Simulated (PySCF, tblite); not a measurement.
# C4H8: protonation, NMR shifts, part 2 of 3

tblite 0.8.0 and PySCF 2.14.0. Atoms count from 0.

## Step 9: Geometry optimisation at PBE0-D3(BJ)/def2-SVP

This step treats C₄H₉+, `C[CH+]CC`.

What the job is given:

```
{"job": {"xc": "PBE0", "basis": "def2-SVP", "d3": "d3bj", "grid": 1, "kind": "geom"}, "charge": 1, "multiplicity": 1}
C      1.939364     0.129405    -0.070760
C      0.533361    -0.165108    -0.570989
C     -0.521942    -0.211644     0.388847
C     -1.914628    -0.071822     0.093394
H      2.669482    -0.090010    -0.843581
H      2.186523    -0.454360     0.811730
H      2.026088     1.184021     0.181847
H      0.269346     0.403363    -1.471313
H     -0.246921    -0.371069     1.430308
H     -2.273294     0.828864     0.616754
H     -2.506878    -0.856519     0.578830
H     -2.148326     0.011615    -0.965809
H      0.526492    -1.219548    -0.928301
```

What it wrote:

```text
step   0  E = -157.21601427  max force = 0.014141
step   1  E = -157.21877893  max force = 0.004706
step   2  E = -157.21915322  max force = 0.002083
step   3  E = -157.21926906  max force = 0.001087
step   4  E = -157.21932960  max force = 0.000885
step   5  E = -157.21946577  max force = 0.001053
step   6  E = -157.21948994  max force = 0.008805
step   7  E = -157.21964146  max force = 0.000830
step   8  E = -157.21975105  max force = 0.001799
step   9  E = -157.21905490  max force = 0.014593
step  10  E = -157.21981868  max force = 0.006013
step  11  E = -157.21990756  max force = 0.003286
step  12  E = -157.22000775  max force = 0.001804
step  13  E = -157.21990751  max force = 0.005888
step  14  E = -157.22004852  max force = 0.002340
step  15  E = -157.22008653  max force = 0.001555
step  16  E = -157.22011481  max force = 0.000248
step  17  E = -157.22011505  max force = 0.000146
optimisation converged
```

Run time: 47 s. Hardware: 1 thread of Arm Neoverse V2, shared host.

Step by step: (the energy doesn't fall at every step)

| step | energy from step 0 (eV) | largest force component (eV/Å) |
| --- | --- | --- |
| 0 | 0.0000 | 0.7272 |
| 1 | -0.0752 | 0.2420 |
| 2 | -0.0854 | 0.1071 |
| 3 | -0.0886 | 0.0559 |
| 4 | -0.0902 | 0.0455 |
| 5 | -0.0939 | 0.0541 |
| 6 | -0.0946 | 0.4528 |
| 7 | -0.0987 | 0.0427 |
| 8 | -0.1017 | 0.0925 |
| 9 | -0.0827 | 0.7504 |
| 10 | -0.1035 | 0.3092 |
| 11 | -0.1059 | 0.1690 |
| 12 | -0.1087 | 0.0928 |
| 13 | -0.1059 | 0.3028 |
| 14 | -0.1098 | 0.1203 |
| 15 | -0.1108 | 0.0800 |
| 16 | -0.1116 | 0.0128 |
| 17 | -0.1116 | 0.0075 |

Distances of close pairs at the start and the end, largest changes first:

| bond | before (Å) | after (Å) | change (Å) |
| --- | --- | --- | --- |
| C2–H12 | 1.962 | 1.318 | -0.644 |
| C1–H12 | 1.113 | 1.317 | +0.204 |
| C2–C3 | 1.431 | 1.481 | +0.050 |
| C0–C1 | 1.521 | 1.481 | -0.040 |
| C1–C2 | 1.427 | 1.397 | -0.030 |
| C0–H6 | 1.088 | 1.105 | +0.017 |
| C0–H4 | 1.086 | 1.099 | +0.014 |
| C2–H8 | 1.089 | 1.101 | +0.012 |

The final coordinates are the input of the step that follows.

| at the end point | value |
| --- | --- |
| point group (found at 0.08 Å tolerance) | C2 |
| rotational constants (GHz, main isotopes) | 30.887, 3.638, 3.461 |

## Step 10: Harmonic vibrations (C4H9+, multiplicity 1): PBE0-D3(BJ)/def2-SVP

What the job is given:

```
{"job": {"xc": "PBE0", "basis": "def2-SVP", "d3": "d3bj", "grid": 2, "kind": "hessian"}, "charge": 1, "multiplicity": 1}
C      2.009700     0.193372    -0.108537
C      0.577634     0.139018    -0.481366
C     -0.465693    -0.265040     0.354994
C     -1.910247    -0.138338     0.054769
H      2.650397    -0.228438    -0.896191
H      2.224071    -0.279022     0.859075
H      2.268623     1.265424    -0.039391
H      0.289690     0.513080    -1.475518
H     -0.177223    -0.643455     1.347360
H     -2.296957     0.645399     0.731016
H     -2.458526    -1.058270     0.303685
H     -2.112953     0.164691    -0.980793
H      0.126689    -1.098440    -0.476341
```

What it wrote:

```text
coarse grid: 9928 points
cycle   1  E = -157.1703094035  dE =  5.095e-01  |g| = 3.044e-01  |ddm| = 3.295e+00
cycle   2  E = -157.1732322672  dE = -2.923e-03  |g| = 3.036e-01  |ddm| = 8.567e-01
cycle   3  E = -157.1976809011  dE = -2.445e-02  |g| = 2.933e-02  |ddm| = 3.536e-01
cycle   4  E = -157.1978709989  dE = -1.901e-04  |g| = 9.946e-03  |ddm| = 3.634e-02
cycle   5  E = -157.1978981744  dE = -2.718e-05  |g| = 2.086e-03  |ddm| = 1.302e-02
cycle   6  E = -157.1978993626  dE = -1.188e-06  |g| = 4.141e-04  |ddm| = 2.733e-03
final grid: 93184 points
cycle   7  E = -157.2200955290  dE = -2.936e-05  |g| = 6.329e-03  |ddm| = 2.192e-02
cycle   8  E = -157.2200958675  dE = -3.385e-07  |g| = 6.309e-03  |ddm| = 1.152e-02
cycle   9  E = -157.2201065722  dE = -1.070e-05  |g| = 1.725e-04  |ddm| = 5.678e-03
cycle  10  E = -157.2201065780  dE = -5.766e-09  |g| = 9.289e-05  |ddm| = 2.587e-04
cycle  11  E = -157.2201065801  dE = -2.047e-09  |g| = 3.136e-05  |ddm| = 1.150e-04
cycle  12  E = -157.2201065803  dE = -2.498e-10  |g| = 5.920e-06  |ddm| = 3.366e-05
cycle  13  E = -157.2201065803  dE = -7.731e-12  |g| = 9.302e-07  |ddm| = 6.752e-06
converged SCF energy = -157.2201065803

mode    cm-1
  1     203.4
  2     236.7
  3     261.7
  4     268.6
  5     383.5
  6     498.0
  7     769.2
  8     869.2
  9     990.5
 10    1005.7
 11    1072.7
 12    1100.5
 13    1133.1
 14    1189.8
 15    1217.6
 16    1315.6
 17    1318.9
 18    1379.2
 19    1382.6
 20    1424.0
 21    1427.7
 22    1447.8
 23    1466.8
 24    1620.9
 25    2188.4
 26    3058.8
 27    3059.0
 28    3152.0
 29    3152.4
 30    3156.6
 31    3166.2
 32    3202.4
 33    3203.0
ZPE 306.976  H(298)-E 324.608  G(298)-E 236.256 kJ/mol  S 296.33 J/(mol K)
```

Wall time 2.4 min (1 thread of Arm Neoverse V2, shared host); peak memory 1.5 GiB.

Zero-point energy 306.98 kJ/mol (xTB gave 297.50).

## Step 11: Single point (C₄H₉+, multiplicity 1): wB97X-D3(BJ)/def2-TZVP

Geometry: PBE0-D3(BJ)/def2-SVP.

Settings changed since step 10:

```diff
@@ -1,2 +1,2 @@
-{"job": {"xc": "PBE0", "basis": "def2-SVP", "d3": "d3bj", "grid": 2, "kind": "hessian"}, "charge": 1, "multiplicity": 1}
+{"job": {"kind": "sp", "xc": "wB97X", "basis": "def2-TZVP", "d3": "d3bj", "grid": 2}, "charge": 1, "multiplicity": 1}
 C      2.009700     0.193372    -0.108537
```

What it wrote:

```text
coarse grid: 9928 points
cycle   1  E = -157.6421853328  dE =  7.923e-01  |g| = 3.642e-01  |ddm| = 2.299e+00
cycle   2  E = -157.6744886402  dE = -3.230e-02  |g| = 2.244e-01  |ddm| = 5.790e-01
cycle   3  E = -157.6865543261  dE = -1.207e-02  |g| = 3.266e-02  |ddm| = 1.758e-01
cycle   4  E = -157.6868604937  dE = -3.062e-04  |g| = 8.632e-03  |ddm| = 7.807e-02
cycle   5  E = -157.6868818837  dE = -2.139e-05  |g| = 2.100e-03  |ddm| = 1.358e-02
cycle   6  E = -157.6868835268  dE = -1.643e-06  |g| = 4.930e-04  |ddm| = 5.587e-03
final grid: 93184 points
cycle   7  E = -157.6720594358  dE = -4.586e-05  |g| = 2.273e-03  |ddm| = 3.503e-02
cycle   8  E = -157.6720604525  dE = -1.017e-06  |g| = 1.101e-03  |ddm| = 3.276e-03
cycle   9  E = -157.6720607166  dE = -2.641e-07  |g| = 2.130e-04  |ddm| = 9.156e-04
cycle  10  E = -157.6720607315  dE = -1.491e-08  |g| = 3.795e-05  |ddm| = 3.046e-04
cycle  11  E = -157.6720607321  dE = -5.700e-10  |g| = 1.710e-05  |ddm| = 6.120e-05
converged SCF energy = -157.6720607321
```

Wall time 6.2 s (1 thread of Arm Neoverse V2, shared host); peak memory 0.64 GiB.

## Step 12: Relaxing the molecule with GFN2-xTB

This step treats C₄H₉+ (triplet).

What the job is given:

```
{"job": {"kind": "relax", "xc": "GFN2-xTB", "basis": "xTB"}, "charge": 1, "multiplicity": 3}
C      2.025900     0.187300    -0.113800
C      0.566900     0.147700    -0.504400
C     -0.448200    -0.272700     0.358200
C     -1.912700    -0.123700     0.034200
H      2.647200    -0.232300    -0.884900
H      2.213100    -0.280700     0.850300
H      2.269000     1.271300    -0.050400
H      0.301100     0.522100    -1.470500
H     -0.168200    -0.650300     1.346100
H     -2.306300     0.642700     0.736300
H     -2.465400    -1.062200     0.296800
H     -2.121400     0.158000    -0.980900
H      0.115500    -1.096100    -0.459700
```

What it wrote:

```text
step      E/eV     max force
  0    -338.99190    8.215
  1    -339.77619    2.553
  2    -339.96657    1.819
  3    -340.14597    0.881
  4    -340.18311    0.844
  5    -340.25149    0.905
  6    -340.28958    1.010
  7    -340.42310    1.688
  8    -340.53661    1.993
  9    -340.78367    1.972
 10    -341.00997    1.851
 11    -341.13607    1.083
 12    -341.20325    0.946
 13    -341.24495    0.537
 14    -341.26101    0.424
 15    -341.27776    0.364
 16    -341.29262    0.457
 17    -341.30156    0.327
 18    -341.30732    0.192
 19    -341.31151    0.210
 20    -341.31665    0.269
 21    -341.32282    0.306
 22    -341.32914    0.241
 23    -341.33504    0.258
 24    -341.34224    0.238
 25    -341.35144    0.348
 26    -341.36107    0.389
 27    -341.36884    0.246
 28    -341.37419    0.201
 29    -341.37848    0.169
 30    -341.38212    0.170
 31    -341.38431    0.101
 32    -341.38536    0.077
 33    -341.38625    0.092
 34    -341.38756    0.123
 35    -341.38938    0.153
 36    -341.39172    0.145
 37    -341.39410    0.148
 38    -341.39633    0.175
 39    -341.39901    0.154
 40    -341.40238    0.162
 41    -341.40631    0.172
 42    -341.40944    0.121
 43    -341.41105    0.113
 44    -341.41211    0.093
 45    -341.41326    0.092
 46    -341.41406    0.092
 47    -341.41468    0.061
 48    -341.41497    0.041
 49    -341.41528    0.041
 50    -341.41561    0.048
 51    -341.41599    0.054
 52    -341.41623    0.041
 53    -341.41642    0.042
 54    -341.41669    0.049
 55    -341.41719    0.066
 56    -341.41798    0.077
 57    -341.41889    0.077
 58    -341.41966    0.079
 59    -341.42028    0.090
 60    -341.42107    0.100
 61    -341.42261    0.107
 62    -341.42482    0.156
 63    -341.42671    0.151
 64    -341.42872    0.119
 65    -341.43026    0.140
 66    -341.43190    0.126
 67    -341.43401    0.170
 68    -341.43602    0.139
 69    -341.43857    0.152
 70    -341.44200    0.148
 71    -341.44380    0.322
 72    -341.44971    0.191
 73    -341.45374    0.175
 74    -341.45442    0.358
 75    -341.46243    0.215
 76    -341.46854    0.182
 77    -341.47643    0.201
 78    -341.47877    0.103
 79    -341.48071    0.085
 80    -341.48206    0.103
 81    -341.48308    0.099
 82    -341.48479    0.091
 83    -341.48587    0.082
 84    -341.48663    0.085
 85    -341.48711    0.063
 86    -341.48744    0.055
 87    -341.48785    0.060
 88    -341.48842    0.071
 89    -341.49005    0.117
 90    -341.49266    0.171
 91    -341.49534    0.158
 92    -341.49826    0.122
 93    -341.50162    0.140
 94    -341.50447    0.243
 95    -341.49333    0.524
 96    -341.50948    0.147
 97    -341.51200    0.126
 98    -341.51030    0.403
 99    -341.51862    0.092
100    -341.52082    0.090
101    -341.52202    0.227
102    -341.52449    0.089
103    -341.52542    0.084
104    -341.52743    0.126
105    -341.52847    0.083
106    -341.52923    0.104
107    -341.53008    0.075
108    -341.53047    0.050
109    -341.53104    0.059
110    -341.53151    0.043
111    -341.53187    0.037
112    -341.53211    0.031
113    -341.53221    0.020
114    -341.53228    0.022
115    -341.53237    0.021
116    -341.53248    0.026
117    -341.53257    0.019
118    -341.53264    0.022
119    -341.53271    0.020
120    -341.53279    0.018
121    -341.53286    0.020
122    -341.53293    0.025
123    -341.53299    0.016
124    -341.53303    0.016
125    -341.53306    0.015
126    -341.53310    0.014
127    -341.53312    0.011
128    -341.53315    0.011
129    -341.53316    0.011
130    -341.53318    0.012
131    -341.53318    0.010
132    -341.50425    0.777
133    -341.52545    0.439
134    -341.53478    0.243
135    -341.53568    0.132
136    -341.53633    0.041
137    -341.53640    0.029
138    -341.53647    0.015
139    -341.53648    0.012
140    -341.53650    0.010
141    -341.53651    0.010
```

The steps of the relaxation: (not every step is listed)

| step | energy from step 0 (eV) | largest force (eV/Å) |
| --- | --- | --- |
| 0 | 0.0000 | 8.2151 |
| 1 | -0.7843 | 2.5528 |
| 2 | -0.9747 | 1.8190 |
| 3 | -1.1541 | 0.8812 |
| 4 | -1.1912 | 0.8440 |
| 5 | -1.2596 | 0.9049 |
| 6 | -1.2977 | 1.0104 |
| 7 | -1.4312 | 1.6879 |
| 8 | -1.5447 | 1.9935 |
| 20 | -2.3247 | 0.2695 |
| 32 | -2.3935 | 0.0768 |
| 44 | -2.4202 | 0.0931 |
| 56 | -2.4261 | 0.0771 |
| 68 | -2.4441 | 0.1388 |
| 80 | -2.4902 | 0.1032 |
| 92 | -2.5064 | 0.1224 |
| 104 | -2.5355 | 0.1262 |
| 116 | -2.5406 | 0.0260 |
| 128 | -2.5412 | 0.0106 |
| 136 | -2.5444 | 0.0406 |
| 137 | -2.5445 | 0.0294 |
| 138 | -2.5446 | 0.0151 |
| 139 | -2.5446 | 0.0115 |
| 140 | -2.5446 | 0.0102 |
| 141 | -2.5446 | 0.0100 |

Close pairs (by a distance rule), those that changed most:

| bond | before (Å) | after (Å) | change (Å) |
| --- | --- | --- | --- |
| C1–H12 | 1.324 | 2.150 | +0.826 |
| C2–H12 | 1.290 | 1.102 | -0.189 |
| C1–C2 | 1.397 | 1.469 | +0.072 |
| C0–C1 | 1.511 | 1.456 | -0.055 |
| C3–H10 | 1.120 | 1.091 | -0.030 |
| C1–H7 | 1.070 | 1.093 | +0.023 |
| C0–H4 | 1.075 | 1.099 | +0.023 |
| C3–H11 | 1.074 | 1.096 | +0.023 |

The end geometry stands in the next job.

## Step 13: Harmonic vibrations with GFN2-xTB

What the job is given:

```
{"job": {"kind": "ir", "xc": "GFN2-xTB", "basis": "xTB"}, "charge": 1, "multiplicity": 3}
C      1.773713     0.553541     0.074211
C      0.700922    -0.038188    -0.711870
C     -0.451786    -0.857114    -0.313807
C     -1.591099    -0.096465     0.322879
H      2.526393    -0.189981     0.370069
H      1.369188     1.028317     0.979586
H      2.309315     1.340802    -0.464064
H      0.721677     0.181789    -1.782332
H     -0.074764    -1.628518     0.388395
H     -1.228924     0.525630     1.143783
H     -2.367015    -0.791281     0.646773
H     -2.087119     0.592372    -0.371184
H     -0.852098    -1.460586    -1.143911
```

What it wrote:

```text
mode    cm-1     km/mol
  1      68.0      1.40
  2      82.3      2.00
  3     182.2     10.83
  4     288.9     37.78
  5     332.6      8.16
  6     425.1     31.73
  7     685.9     52.72
  8     847.1      3.83
  9     867.6     14.69
 10     931.6     13.87
 11     955.2      4.93
 12     984.3      6.95
 13    1022.0     81.17
 14    1054.2     76.65
 15    1082.9     59.47
 16    1180.7    121.98
 17    1239.7    124.43
 18    1270.5    281.02
 19    1313.7    366.37
 20    1331.0     40.51
 21    1354.7     40.45
 22    1363.7     45.73
 23    1381.0     67.72
 24    1387.6     35.33
 25    2741.0     46.86
 26    2855.9     88.25
 27    2868.8     24.47
 28    2874.5    111.85
 29    2886.4     31.87
 30    2918.4     51.67
 31    2956.8    172.22
 32    2984.3     69.98
 33    3004.1     11.79
ZPE 285.447  H(298)-E 305.398  G(298)-E 207.017 kJ/mol  S 329.97 J/(mol K)
```

The strongest bands and the atoms that carry them (share of the mass-weighted mode):

| cm⁻¹ | km/mol | atoms |
| --- | --- | --- |
| 1022 | 81.2 | H7 35 %, C2 15 %, H9 15 %, C3 13 % |
| 1181 | 122.0 | C2 32 %, H12 26 %, H7 11 % |
| 1240 | 124.4 | H12 40 %, C1 19 %, H8 17 %, C0 10 % |
| 1270 | 281.0 | H12 17 %, C1 16 %, H5 15 %, H8 15 % |
| 1314 | 366.4 | H11 18 %, H9 17 %, H10 14 %, H12 10 % |
| 2856 | 88.2 | H12 82 % |
| 2874 | 111.8 | H7 65 %, H4 15 % |
| 2957 | 172.2 | H6 89 % |

## Step 14: Optimising the geometry at PBE0-D3(BJ)/def2-SVP

This step treats C4H9+ (triplet).

Settings changed since step 13:

```diff
@@ -1,2 +1,2 @@
-{"job": {"kind": "ir", "xc": "GFN2-xTB", "basis": "xTB"}, "charge": 1, "multiplicity": 3}
+{"job": {"xc": "PBE0", "basis": "def2-SVP", "d3": "d3bj", "grid": 1, "kind": "geom"}, "charge": 1, "multiplicity": 3}
 C      1.773713     0.553541     0.074211
```

What it wrote:

```text
step   0  E = -157.08192484  max force = 0.041978
step   1  E = -157.08951072  max force = 0.011772
step   2  E = -157.09045264  max force = 0.005914
step   3  E = -157.09122859  max force = 0.006597
step   4  E = -157.09172615  max force = 0.007472
step   5  E = -157.09239604  max force = 0.004609
step   6  E = -157.09284977  max force = 0.005351
step   7  E = -157.09292894  max force = 0.005734
step   8  E = -157.09322512  max force = 0.002967
step   9  E = -157.09330219  max force = 0.002536
step  10  E = -157.09342816  max force = 0.001532
step  11  E = -157.09351092  max force = 0.000969
step  12  E = -157.09356523  max force = 0.000980
step  13  E = -157.09357605  max force = 0.000639
step  14  E = -157.09358010  max force = 0.000331
optimisation converged
```

Wall time 67 s (1 thread of Arm Neoverse V2, shared host).

Step by step:

| step | energy from step 0 (eV) | largest force component (eV/Å) |
| --- | --- | --- |
| 0 | 0.0000 | 2.1586 |
| 1 | -0.2064 | 0.6053 |
| 2 | -0.2321 | 0.3041 |
| 3 | -0.2532 | 0.3392 |
| 4 | -0.2667 | 0.3842 |
| 5 | -0.2849 | 0.2370 |
| 6 | -0.2973 | 0.2752 |
| 7 | -0.2994 | 0.2949 |
| 8 | -0.3075 | 0.1526 |
| 9 | -0.3096 | 0.1304 |
| 10 | -0.3130 | 0.0788 |
| 11 | -0.3153 | 0.0498 |
| 12 | -0.3168 | 0.0504 |
| 13 | -0.3170 | 0.0329 |
| 14 | -0.3172 | 0.0170 |

Close pairs (by a distance rule), those that changed most:

| bond | before (Å) | after (Å) | change (Å) |
| --- | --- | --- | --- |
| C1–C2 | 1.469 | 1.652 | +0.183 |
| C2–C3 | 1.511 | 1.472 | -0.038 |
| C3–H10 | 1.091 | 1.120 | +0.030 |
| C1–H7 | 1.093 | 1.113 | +0.020 |
| C0–H6 | 1.094 | 1.113 | +0.020 |
| C0–C1 | 1.456 | 1.441 | -0.015 |
| C2–H8 | 1.109 | 1.120 | +0.011 |
| C3–H11 | 1.096 | 1.105 | +0.008 |

The end geometry stands in the next job.

| at the end point | value |
| --- | --- |
| point group (found at 0.08 Å tolerance) | C1 |
| rotational constants (GHz, main isotopes) | 14.935, 4.521, 3.882 |
| ⟨S²⟩ | 2.007 |

## Step 15: Harmonic vibrations (C4H9+ (triplet)): PBE0-D3(BJ)/def2-SVP

What the job is given:

```
{"job": {"xc": "PBE0", "basis": "def2-SVP", "d3": "d3bj", "grid": 2, "kind": "hessian"}, "charge": 1, "multiplicity": 3}
C      1.618015     0.699472     0.258017
C      0.908149    -0.074837    -0.728288
C     -0.459518    -0.959526    -0.450622
C     -1.497148    -0.193049     0.259290
H      2.015180     0.090939     1.091182
H      1.047100     1.556119     0.663074
H      2.516178     1.115624    -0.251606
H      0.675851     0.186477    -1.784828
H      0.157906    -1.674835     0.151162
H     -1.162000     0.277587     1.191245
H     -2.289310    -0.948423     0.498489
H     -2.033590     0.530729    -0.379948
H     -0.783884    -1.444561    -1.379527
```

What it wrote:

```text
coarse grid: 9928 points
cycle   1  E = -157.0441390860  dE =  3.927e-01  |g| = 2.008e-01  |ddm| = 2.369e+00
cycle   2  E = -157.0409312017  dE =  3.208e-03  |g| = 2.266e-01  |ddm| = 4.938e-01
cycle   3  E = -157.0689707869  dE = -2.804e-02  |g| = 3.636e-02  |ddm| = 2.362e-01
cycle   4  E = -157.0697601465  dE = -7.894e-04  |g| = 1.044e-02  |ddm| = 5.396e-02
cycle   5  E = -157.0698324910  dE = -7.234e-05  |g| = 4.665e-03  |ddm| = 1.453e-02
cycle   6  E = -157.0698486386  dE = -1.615e-05  |g| = 9.948e-04  |ddm| = 6.509e-03
cycle   7  E = -157.0698499022  dE = -1.264e-06  |g| = 3.978e-04  |ddm| = 2.409e-03
final grid: 93184 points
cycle   8  E = -157.0935470660  dE = -1.824e-05  |g| = 4.231e-03  |ddm| = 1.422e-02
cycle   9  E = -157.0935459951  dE =  1.071e-06  |g| = 4.524e-03  |ddm| = 7.718e-03
cycle  10  E = -157.0935567694  dE = -1.077e-05  |g| = 2.318e-04  |ddm| = 3.979e-03
cycle  11  E = -157.0935567969  dE = -2.758e-08  |g| = 1.014e-04  |ddm| = 3.584e-04
cycle  12  E = -157.0935568039  dE = -6.968e-09  |g| = 2.998e-05  |ddm| = 1.440e-04
cycle  13  E = -157.0935568047  dE = -7.701e-10  |g| = 6.487e-06  |ddm| = 4.730e-05
cycle  14  E = -157.0935568047  dE = -7.066e-11  |g| = 3.710e-06  |ddm| = 1.841e-05
converged SCF energy = -157.0935568047

mode    cm-1
  1      84.8
  2     171.5
  3     233.0
  4     243.5
  5     311.8
  6     399.2
  7     500.1
  8     691.4
  9     778.3
 10     796.0
 11     915.1
 12     961.4
 13    1030.0
 14    1065.5
 15    1114.9
 16    1177.3
 17    1227.3
 18    1263.9
 19    1320.7
 20    1333.4
 21    1340.9
 22    1402.3
 23    1405.5
 24    1463.0
 25    2893.5
 26    2912.9
 27    2967.3
 28    3008.0
 29    3056.8
 30    3072.9
 31    3103.5
 32    3193.1
 33    3206.6
ZPE 290.963  H(298)-E 311.047  G(298)-E 212.958 kJ/mol  S 328.99 J/(mol K)
```

It took 5.1 min on 1 thread of Arm Neoverse V2, shared host; peak memory 1.7 GiB.

Zero-point energy 290.96 kJ/mol (xTB gave 285.45).

## Step 16: Single point (C4H9+ (triplet)): wB97X-D3(BJ)/def2-TZVP

Geometry: PBE0-D3(BJ)/def2-SVP.

Settings changed since step 15:

```diff
@@ -1,2 +1,2 @@
-{"job": {"xc": "PBE0", "basis": "def2-SVP", "d3": "d3bj", "grid": 2, "kind": "hessian"}, "charge": 1, "multiplicity": 3}
+{"job": {"kind": "sp", "xc": "wB97X", "basis": "def2-TZVP", "d3": "d3bj", "grid": 2}, "charge": 1, "multiplicity": 3}
 C      1.618015     0.699472     0.258017
```

What it wrote:

```text
coarse grid: 9928 points
cycle   1  E = -157.5051340009  dE =  6.143e-01  |g| = 2.495e-01  |ddm| = 1.677e+00
cycle   2  E = -157.5357730857  dE = -3.064e-02  |g| = 1.680e-01  |ddm| = 4.110e-01
cycle   3  E = -157.5503415334  dE = -1.457e-02  |g| = 3.415e-02  |ddm| = 1.125e-01
cycle   4  E = -157.5513634294  dE = -1.022e-03  |g| = 1.032e-02  |ddm| = 6.319e-02
cycle   5  E = -157.5514926146  dE = -1.292e-04  |g| = 5.379e-03  |ddm| = 1.525e-02
cycle   6  E = -157.5515394765  dE = -4.686e-05  |g| = 1.704e-03  |ddm| = 9.628e-03
cycle   7  E = -157.5515487884  dE = -9.312e-06  |g| = 6.637e-04  |ddm| = 4.036e-03
final grid: 93184 points
cycle   8  E = -157.5380784652  dE = -3.704e-05  |g| = 1.727e-03  |ddm| = 1.941e-02
cycle   9  E = -157.5380799554  dE = -1.490e-06  |g| = 1.006e-03  |ddm| = 2.328e-03
cycle  10  E = -157.5380805333  dE = -5.779e-07  |g| = 2.538e-04  |ddm| = 7.108e-04
cycle  11  E = -157.5380807101  dE = -1.769e-07  |g| = 1.293e-04  |ddm| = 4.900e-04
cycle  12  E = -157.5380807902  dE = -8.003e-08  |g| = 7.291e-05  |ddm| = 3.586e-04
cycle  13  E = -157.5380808189  dE = -2.872e-08  |g| = 3.415e-05  |ddm| = 2.290e-04
cycle  14  E = -157.5380808257  dE = -6.844e-09  |g| = 1.391e-05  |ddm| = 1.265e-04
converged SCF energy = -157.5380808257
```

Wall time 15 s (1 thread of Arm Neoverse V2, shared host); peak memory 0.63 GiB.

[end of part 2 of 3]
